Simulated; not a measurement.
System: chalcopyrite ZnSnP2. Method: rVV10 (plane waves, PAW).

Run with plane-wave cutoff 520 eV, 8×8×8 k mesh, Fermi–Dirac smearing 0.01 eV, scalar-relativistic PAW data made under PBE.

Computed at the level's own relaxed cell.

### Question
Predict the volume per atom, bulk modulus B0 and pressure derivative B′ of the bulk modulus.

### Answer

- volume per atom = 23.51 Å³/atom
- bulk modulus B0 = 64.0 GPa
- pressure derivative B′ of the bulk modulus = 4.6

Note: the relaxation could not lower the start's symmetry, so the cell can be a saddle point above a distorted one; the bulk modulus comes from volumes at which shape and atoms were relaxed.

Spin–orbit coupling is not included.

The program is a code for electronic structure.
